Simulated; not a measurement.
1T (CdI2-type) SnS2 was calculated with r²SCAN (plane waves, PAW).

Run with plane-wave cutoff 600 eV, 12×12×6 k mesh (along the axes of the cell as run), scalar-relativistic PAW data made under PBE.

Computed at the level's own relaxed cell.

Estimate the elastic constant C12, Voigt–Reuss–Hill bulk modulus, elastic constant C44, elastic constant C13, elastic constant C11, elastic constant C33 and elastic constant C66 that the calculation returns.


- elastic constant C12: 32.2 GPa
- Voigt–Reuss–Hill bulk modulus: 25.2 GPa
- elastic constant C44: 4.42 GPa
- elastic constant C13: 4.76 GPa
- elastic constant C11: 126 GPa
- elastic constant C33: 12.5 GPa
- elastic constant C66: 46.7 GPa

Note: the cell comes from a level without a dispersion term, which matters for the spacing of layers, chains or molecules; the cell has widely spaced layers and the level no dispersion term, so their spacing and the moduli can rest on weak binding.

Elastic constants are with the ions relaxed.

Spin–orbit coupling is not included.

It cost roughly 30 core-minutes of CPU time.
